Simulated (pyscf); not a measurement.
H₃Si–I (SMILES [SiH3]I) + H• (SMILES [H]) -> I• (SMILES [I]) + SiH₄ (SMILES [SiH4]), a substitution at Si (doublet surface; I–Si broken, H–Si formed). Single points on ωB97X-D3(BJ)/def2-SVP structures (PySCF, gas phase). Correlated levels are frozen-core, on RHF or UHF. ΔMP2 is the change of the MP2 total energy from the triple- to the quadruple-zeta basis. Energies in kcal/mol from the separated reactants.

Small-basis levels: PySCF, no dispersion term, spherical d functions. Open shells are spin-unrestricted. 

### Question
In single points B3LYP/6-31G*+LANL2DZ puts the saddle at 1.2 kcal/mol and the reaction energy at -25.2 kcal/mol. Should these be trusted to within a few kcal/mol? Compare with CCSD(T)/def2-TZVPP + ΔMP2(QZVPP).

### Answer
CCSD(T)/def2-TZVPP + ΔMP2(QZVPP) gives ΔE‡ = 6.8 kcal/mol and ΔE = -14.2 kcal/mol. B3LYP/6-31G*+LANL2DZ lies 5.6 kcal/mol under it in the barrier and 11.0 kcal/mol under it in the reaction energy, so on this step it does not hold to within 3.0 kcal/mol. CCSD(T)/def2-TZVPP + ΔMP2(QZVPP) has limits of its own. This is the saddle that the search found; another between the same sides may lie lower. The angle at the attacked Si is 157°. The CCSD(T) − MP2 part came from the unnamed code, without density fitting, on the same reference. The frozen core leaves the outer d or s,p core shells of the metals and heavy elements correlated in the MP2 and CC values, and def2-TZVPP describes them poorly, which can shift differences by a few kcal/mol. Left out: the spin-orbit lowering of I, which is large for Br, Se, Te and I. Elements past Kr carry the def2 core potentials, without spin-orbit coupling.
